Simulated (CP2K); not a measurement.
# GFN1-xTB run of C4H10S (diethyl sulfide)

Aim: the vertical ionisation energy of C4H10S (diethyl sulfide) at GFN1-xTB, from 2 runs. 

The results are computed with CP2K 2026.2.

3 further runs of the same task are left out: 3 that didn't finish.

## Step 1: The system as given

C4H10S has 15 atoms, charge 0, and is taken as a singlet. SMILES: `CCSCC`. The coordinates come from a PBE0-D4/def2-TZVP relaxation. This is one conformer, not always the lowest.

Bond lengths: C1–C2 1.515 Å, C2–S3 1.806 Å, S3–C4 1.806 Å, C4–C5 1.515 Å, C1–H6 1.092 Å, C1–H7 1.094 Å, C1–H8 1.092 Å, C2–H9 1.093 Å, C2–H10 1.093 Å, C4–H11 1.093 Å, C4–H12 1.093 Å, C5–H13 1.092 Å, C5–H14 1.092 Å, C5–H15 1.094 Å. Some angles: C1–C2–S3 114.8°, C2–S3–C4 102.2°, S3–C4–C5 114.8°, C1–C2–H9 110.6°, C1–C2–H10 111.2°, S3–C2–H9 103.6°, S3–C2–H10 109.5°, C2–C1–H6 110.9°, C2–C1–H7 110.4°, C2–C1–H8 111.6°.

## Step 2: The energy at GFN1-xTB

The input, job.inp:

```
&FORCE_EVAL
  METHOD Quickstep
  &DFT
    CHARGE 0
    MULTIPLICITY 1
    &QS
      METHOD XTB
      EPS_DEFAULT 1.0E-10
      &XTB
        GFN_TYPE TBLITE
        &TBLITE
          METHOD GFN1
        &END TBLITE
        CHECK_ATOMIC_CHARGES F
      &END XTB
    &END QS
    &POISSON
      PERIODIC NONE
      POISSON_SOLVER ANALYTIC
    &END POISSON
    &SCF
      SCF_GUESS ATOMIC
      EPS_SCF 1.0E-07
      MAX_SCF 150
      ADDED_MOS 4
      &DIAGONALIZATION
        ALGORITHM STANDARD
      &END DIAGONALIZATION
      &MIXING
        METHOD DIRECT_P_MIXING
        ALPHA 0.4
      &END MIXING
      &SMEAR ON
        METHOD FERMI_DIRAC
        ELECTRONIC_TEMPERATURE [K] 300
      &END SMEAR
    &END SCF
    &PRINT
      &MOMENTS
        PERIODIC F
        REFERENCE COM
        MAX_MOMENT 1
      &END MOMENTS
      &MO ON
        ENERGIES T
        OCCUPATION_NUMBERS T
        NDIGITS 6
        &EACH
          QS_SCF 0
        &END EACH
        ADD_LAST NUMERIC
      &END MO
      &HIRSHFELD OFF
      &END HIRSHFELD
    &END PRINT
  &END DFT
  &SUBSYS
    &CELL
      ABC [angstrom] 17.3 15.1 15.4
      PERIODIC NONE
    &END CELL
    &COORD
      C     -1.973500     0.077200    -0.225200
      C     -0.909300    -0.781100    -0.878900
      S      0.234800    -1.576900     0.269900
      C      1.046600    -0.160100     1.041900
      C      1.852100     0.706000     0.094600
      H     -2.543000    -0.499300     0.506200
      H     -2.666800     0.464900    -0.977100
      H     -1.537200     0.936200     0.289400
      H     -1.365700    -1.620400    -1.409900
      H     -0.344200    -0.212900    -1.622000
      H      0.307100     0.431800     1.587200
      H      1.697200    -0.614700     1.793500
      H      2.597900     0.111800    -0.436800
      H      1.214400     1.189000    -0.649100
      H      2.367900     1.497700     0.645600
    &END COORD
    &TOPOLOGY
      &CENTER_COORDINATES
      &END CENTER_COORDINATES
    &END TOPOLOGY
  &END SUBSYS
&END FORCE_EVAL

&GLOBAL
  PROJECT job
  RUN_TYPE ENERGY
  PRINT_LEVEL MEDIUM
&END GLOBAL
```

Command:

```
OMP_NUM_THREADS=1 cp2k.psmp -i job.inp > job.out 2>&1
```

Standard output:

```text
CP2K| version string:                                       CP2K version 2026.2
[...]
 GLOBAL| Method name                                                        CP2K
[...]
 GLOBAL| Run type                                                         ENERGY
[...]
                             - Atoms:                                         15
[...]
                             - Spherical basis functions:                     45
[...]
 Number of electrons:                                                         32
[...]
  *** SCF run converged in    11 steps ***
[...]
  Fermi energy:                                                -0.21018700116907
[...]
 TB_DIPOLE| Moment [Debye]         -0.12712617       0.84604781      -0.14417394
 TB_DIPOLE| Derivative [a.u.]       0.00000000       0.00000000       0.00000000
[...]
 ENERGY| Total FORCE_EVAL ( QS ) energy [hartree]            -17.549523570883846
[...]
```

Wall time 0.28 s (1 thread of Arm Neoverse V1, shared host).

## Step 3: The doublet cation

The input, mol.inp:

```
&FORCE_EVAL
  METHOD Quickstep
  &DFT
    CHARGE 1
    MULTIPLICITY 2
    LSD T
    &QS
      METHOD XTB
      EPS_DEFAULT 1.0E-10
      &XTB
        GFN_TYPE TBLITE
        &TBLITE
          METHOD GFN1
        &END TBLITE
        CHECK_ATOMIC_CHARGES F
      &END XTB
    &END QS
    &POISSON
      PERIODIC NONE
      POISSON_SOLVER ANALYTIC
    &END POISSON
    &SCF
      SCF_GUESS ATOMIC
      EPS_SCF 1.0E-07
      MAX_SCF 150
      ADDED_MOS 4
      &DIAGONALIZATION
        ALGORITHM STANDARD
      &END DIAGONALIZATION
      &MIXING
        METHOD DIRECT_P_MIXING
        ALPHA 0.4
      &END MIXING
      &SMEAR ON
        METHOD FERMI_DIRAC
        ELECTRONIC_TEMPERATURE [K] 300
        FIXED_MAGNETIC_MOMENT 1.0
      &END SMEAR
    &END SCF
    &PRINT
      &MOMENTS
        PERIODIC F
        REFERENCE COM
        MAX_MOMENT 1
      &END MOMENTS
      &MO ON
        ENERGIES T
        OCCUPATION_NUMBERS T
        NDIGITS 6
        &EACH
          QS_SCF 0
        &END EACH
        ADD_LAST NUMERIC
      &END MO
      &HIRSHFELD OFF
      &END HIRSHFELD
    &END PRINT
  &END DFT
  &SUBSYS
    &CELL
      ABC [angstrom] 17.3 15.1 15.4
      PERIODIC NONE
    &END CELL
    &COORD
      C     -1.973500     0.077200    -0.225200
      C     -0.909300    -0.781100    -0.878900
      S      0.234800    -1.576900     0.269900
      C      1.046600    -0.160100     1.041900
      C      1.852100     0.706000     0.094600
      H     -2.543000    -0.499300     0.506200
      H     -2.666800     0.464900    -0.977100
      H     -1.537200     0.936200     0.289400
      H     -1.365700    -1.620400    -1.409900
      H     -0.344200    -0.212900    -1.622000
      H      0.307100     0.431800     1.587200
      H      1.697200    -0.614700     1.793500
      H      2.597900     0.111800    -0.436800
      H      1.214400     1.189000    -0.649100
      H      2.367900     1.497700     0.645600
    &END COORD
    &TOPOLOGY
      &CENTER_COORDINATES
      &END CENTER_COORDINATES
    &END TOPOLOGY
  &END SUBSYS
&END FORCE_EVAL
&GLOBAL
  PROJECT mol
  RUN_TYPE ENERGY
  PRINT_LEVEL MEDIUM
&END GLOBAL
```

Command:

```
OMP_NUM_THREADS=1 cp2k.psmp -i mol.inp > mol.out 2>&1
```

Standard output:

```text
CP2K| version string:                                       CP2K version 2026.2
[...]
 GLOBAL| Method name                                                        CP2K
[...]
 GLOBAL| Run type                                                         ENERGY
[...]
                             - Atoms:                                         15
[...]
                             - Spherical basis functions:                     45
[...]
 Number of electrons:                                                         16
[...]
  *** SCF run converged in    17 steps ***
[...]
  Fermi energy:                                                -0.57653510088654
[...]
 TB_DIPOLE| Moment [Debye]         -0.19685833       1.30889466      -0.22313340
 TB_DIPOLE| Derivative [a.u.]       0.00000000       0.00000000       0.00000000
[...]
 ENERGY| Total FORCE_EVAL ( QS ) energy [hartree]            -17.027439261690496
[...]
```

Run time: 0.32 s. Hardware: 1 thread of Arm Neoverse V1, shared host.

## Step 4: What came out

At GFN1-xTB:

| quantity | value |
| --- | --- |
| singlet C4H10S: total energy | -17.54952 Eh |
| singlet C4H10S: dipole moment (from atomic charges alone) | 0.87 D |
| singlet C4H10S: HOMO energy | -10.52 eV |
| singlet C4H10S: LUMO energy | -4.84 eV |
| singlet C4H10S: HOMO–LUMO gap | 5.68 eV |
| doublet cation: total energy | -17.02744 Eh |
| doublet cation: HOMO energy (highest over α and β) | -18.16 eV |
| doublet cation: LUMO energy (lowest over α and β) | -17.74 eV |
| vertical ionisation energy (to the doublet cation) | 14.207 eV |

In words: The vertical ionisation energy comes to 14.21 eV (328 kcal/mol). xTB total energies overstate such differences by several eV unless an empirical shift is taken off; none is applied here. The dipole (singlet C4H10S) comes from point charges on the atoms alone, without atomic dipoles, so it is partial.
